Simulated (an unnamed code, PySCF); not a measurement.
## Zinc-blende AlN (metastable phase): smallest direct gap on the k points sampled by level of theory

No measured gap is used here.

PBE, PBE0, Hartree–Fock and QSGW@PBE are at the measured cell (a = 4.38 Å), r²SCAN+rVV10 at its own relaxed cell (10.39 Å³/atom).

Task: Put these levels in order of the smallest direct gap on the k points sampled that they give for zinc-blende AlN (metastable phase), smallest first: Hartree–Fock (unnamed code), PBE (unnamed code), PBE0 (unnamed code), QSGW@PBE (PySCF), r²SCAN+rVV10 (unnamed code).

Result: PBE (4.11 eV), r²SCAN+rVV10 (4.84 eV), PBE0 (6.20 eV), QSGW@PBE (6.77 eV), Hartree–Fock (13.42 eV)

At these levels the smallest gap is indirect and lower: QSGW@PBE 6.10, r²SCAN+rVV10 3.90, PBE0 5.28, PBE 3.32, Hartree–Fock 12.04 eV. Computed values are for a static lattice.  A ± on a computed value is a rough bar: the spread of its extrapolation, a floor set from checks against published values, or a statistical error. Values are at the measured cell; r²SCAN+rVV10 at the level's own equilibrium cell. Cutoffs and k meshes differ between the levels. The unnamed code's density-functional and Hartree–Fock values are scalar-relativistic unless marked +SOC, with PAW data made under PBE.
